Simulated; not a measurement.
## InPS4 (I-4, No. 82)

Method: r²SCAN+SOC (plane waves, PAW).

Settings: plane-wave cutoff 560 eV, 8×8×8 k mesh, Fermi–Dirac smearing 0.01 eV, PAW data made under PBE.

Cell: measured lattice: a = 5.6230 Å, b = 5.6230 Å, c = 9.0580 Å, α = 90.00°, β = 90.00°, γ = 90.00°.

```json
{
  "band_gap": "2.88 eV (indirect)",
  "smallest_direct_gap_on_the_k_points_sampled": "2.98 eV",
  "Γ–Γ gap": "3.31 eV"
}
```

Note: cell and atoms aren't relaxed at this level (largest force component 0.08 eV/Å, pressure 1.4 GPa).

The computed numbers hold no vibrational or temperature effects.

Cost on a shared machine: very roughly 8 core-minutes.
